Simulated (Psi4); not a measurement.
# CAM-B3LYP/def2-SVP (density fitting with cc-pvdz-jkfit, sweep point 2) run of CH4OSi (SMILES CO[SiH])

Aim: the vertical singlet–triplet gap of CH4OSi at CAM-B3LYP/def2-SVP (density fitting with cc-pvdz-jkfit, sweep point 2), from 2 runs. Input form: a Python script.

The calculation is run with Psi4 1.11.

2 further runs of the same task are left out: 2 set aside as unsound or not needed.

### 1 The molecule

CH4OSi: 7 atoms, total charge 0, spin state singlet. SMILES: `CO[SiH]`. The shape is that of a PBE0-D4/def2-TZVP optimisation. This is one conformer, not always the lowest.

Bond lengths: C1–O2 1.410 Å, O2–Si3 1.639 Å, C1–H4 1.092 Å, C1–H5 1.095 Å, C1–H6 1.092 Å, Si3–H7 1.552 Å. Angles: C1–O2–Si3 130.6°, O2–C1–H4 109.2°, O2–C1–H5 110.9°, O2–C1–H6 109.2°, O2–Si3–H7 97.1°, H4–C1–H5 109.5°, H4–C1–H6 108.5°, H5–C1–H6 109.5°.

### 2 A single-point energy at CAM-B3LYP/def2-SVP (density fitting with cc-pvdz-jkfit, sweep point 2)

Contents of calc.py:

```python
import psi4

psi4.set_memory('1600 MB')
psi4.set_num_threads(1)
psi4.core.set_output_file('ch4osi.out', False)

m = psi4.geometry("""
0 1
C     -0.512400     0.485500    -0.338500
O     -0.443200    -0.446500     0.717600
Si     0.796900    -1.387300     1.229900
H     -1.296400     0.180800    -1.035500
H      0.443800     0.547500    -0.868700
H     -0.769300     1.467500     0.065400
H      1.841700    -0.915600     0.184100
symmetry c1
""")

psi4.set_options({
    'basis': 'def2-SVP',
    'puream': True,
    'scf_type': 'df',
    'dft_radial_points': 99,
    'dft_spherical_points': 590,
    'df_basis_scf': 'cc-pvdz-jkfit',
})

result = psi4.energy('cam-b3lyp', molecule=m)
print(f'cam-b3lyp energy: {result:.10f} Eh')
```

Run with:

```sh
$ python calc.py
```

ch4osi.out, cut to the lines that bear on the results:

```text
[...]
  Running in c1 symmetry.
[...]
  Nuclear repulsion =  101.069904478392957
[...]
  Multiplicity = 1
[...]
  Nalpha       = 16
  Nbeta        = 16
[...]
    Number of basis functions: 66
[...]
   @DF-RKS iter   1:  -404.84401955160007   -5.35530e-01   8.08325e-03 DIIS/ADIIS
[...]
   @DF-RKS iter   8:  -404.97385991964012   -8.86706e-09   2.86571e-07 DIIS
[...]
    Orbital Energies [Eh]
    ---------------------
    Doubly Occupied:
       1A    -66.200124     2A    -19.222230     3A    -10.315922
       4A     -5.367787     5A     -3.733265     6A     -3.729542
       7A     -3.724181     8A     -1.094260     9A     -0.771436
      10A     -0.603835    11A     -0.533240    12A     -0.532110
      13A     -0.468564    14A     -0.384059    15A     -0.381842
      16A     -0.283045
[...]
  @DF-RKS Final Energy:  -404.97385991964012
   => Energetics <=
    Nuclear Repulsion Energy =            101.0699044783929565
    One-Electron Energy =                -758.7277129251242513
    Two-Electron Energy =                 279.8179853666844110
    DFT Exchange-Correlation Energy =     -27.1340368395932146
    Empirical Dispersion Energy =           0.0000000000000000
    VV10 Nonlocal Energy =                  0.0000000000000000
    Total Energy =                       -404.9738599196401196
[...]
 Multipole Moments:
 ------------------------------------------------------------------------------------
     Multipole            Electronic (a.u.)      Nuclear  (a.u.)        Total (a.u.)
 ------------------------------------------------------------------------------------
 L = 1.  Multiply by 2.5417464519 to convert [e a0] to [Debye]
 Dipole X            :          0.3255099           -0.3626770           -0.0371671
 Dipole Y            :         -3.1529407            3.6121422            0.4592015
 Dipole Z            :          3.5295983           -4.0483827           -0.5187844
 Magnitude           :                                                    0.6938189
[...]
```

On the terminal:

```text
cam-b3lyp energy: -404.9738599196 Eh
```

Run time: 11 s. Hardware: 1 thread of AMD EPYC 7R43 (Zen 3), shared host; peak memory 0.91 GiB.

### 3 The triplet at the same level

Contents of ch4osi.py:

```python
import psi4

psi4.set_memory(1600000000)
psi4.set_num_threads(1)
psi4.core.set_output_file('psi4.out', False)

molecule = psi4.geometry("""
0 3
C     -0.512400     0.485500    -0.338500
O     -0.443200    -0.446500     0.717600
Si     0.796900    -1.387300     1.229900
H     -1.296400     0.180800    -1.035500
H      0.443800     0.547500    -0.868700
H     -0.769300     1.467500     0.065400
H      1.841700    -0.915600     0.184100
symmetry c1
""")

options = {'reference': 'uks', 'puream': True, 'scf_type': 'df', 'dft_radial_points': 99, 'dft_spherical_points': 590, 'df_basis_scf': 'cc-pvdz-jkfit', 'maxiter': 100}
psi4.set_options(options)

e_tot, wfn = psi4.energy("cam-b3lyp/def2-SVP", return_wfn=True)
print(f'total energy {e_tot:.8f} hartree = {e_tot * 27.211386:.5f} eV')
```

Run with:

```sh
$ python ch4osi.py
```

psi4.out, cut to the lines that bear on the results:

```text
[...]
  Running in c1 symmetry.
[...]
  Nuclear repulsion =  101.069904478392957
[...]
  Multiplicity = 3
[...]
  Nalpha       = 17
  Nbeta        = 15
[...]
    Number of basis functions: 66
[...]
   @DF-UKS iter   1:  -404.75069382574947   -4.42204e-01   8.42849e-03 ADIIS/DIIS
[...]
   @DF-UKS iter   9:  -404.89226557843563   -6.14975e-08   7.21345e-07 DIIS
[...]
   @S^2 Observed:                2.003924983E+00
[...]
    Orbital Energies [Eh]
    ---------------------
    Alpha Occupied:
       1A    -66.213393     2A    -19.199419     3A    -10.314378
       4A     -5.381552     5A     -3.744969     6A     -3.743975
       7A     -3.743034     8A     -1.080913     9A     -0.765785
      10A     -0.608360    11A     -0.529427    12A     -0.525093
      13A     -0.490834    14A     -0.382289    15A     -0.377886
      16A     -0.344175    17A     -0.204011
    Alpha Virtual:
      18A      0.058046    19A      0.120037    20A      0.129961
      21A      0.180963    22A      0.186058    23A      0.227002
      24A      0.236929    25A      0.391285    26A      0.416686
[...]
  @DF-UKS Final Energy:  -404.89226557843563
   => Energetics <=
    Nuclear Repulsion Energy =            101.0699044783929565
    One-Electron Energy =                -758.6856154896250928
    Two-Electron Energy =                 279.8545940742444600
    DFT Exchange-Correlation Energy =     -27.1311486414479184
    Empirical Dispersion Energy =           0.0000000000000000
    VV10 Nonlocal Energy =                  0.0000000000000000
    Total Energy =                       -404.8922655784356266
[...]
 Multipole Moments:
 ------------------------------------------------------------------------------------
     Multipole            Electronic (a.u.)      Nuclear  (a.u.)        Total (a.u.)
 ------------------------------------------------------------------------------------
 L = 1.  Multiply by 2.5417464519 to convert [e a0] to [Debye]
 Dipole X            :          0.4833916           -0.3626770            0.1207146
 Dipole Y            :         -3.4489810            3.6121422            0.1631612
 Dipole Z            :          3.8006461           -4.0483827           -0.2477366
 Magnitude           :                                                    0.3202609
[...]
```

The script printed:

```text
total energy -404.89226558 hartree = -11017.67973 eV
```

It took 17 s on 1 thread of AMD EPYC 7R43 (Zen 3), shared host; peak memory 0.91 GiB.

### 4 Summary of results

Level: CAM-B3LYP/def2-SVP (density fitting with cc-pvdz-jkfit, sweep point 2).

| quantity | value |
| --- | --- |
| singlet: total energy | -404.97386 Eh |
| singlet: dipole moment | 1.76 D |
| singlet: HOMO energy | -7.70 eV |
| singlet: LUMO energy | -0.62 eV |
| singlet: HOMO–LUMO gap | 7.08 eV |
| triplet: total energy | -404.89227 Eh |
| triplet: dipole moment | 0.81 D |
| triplet: HOMO energy (highest over α and β) | -5.55 eV |
| triplet: LUMO energy (lowest over α and β) | -2.94 eV |
| triplet: ⟨S²⟩ | 2.004 |
| vertical energy of the triplet above the singlet | 2.220 eV |

What this shows: At this shape the triplet lies 2.22 eV (214 kJ/mol) above the singlet.
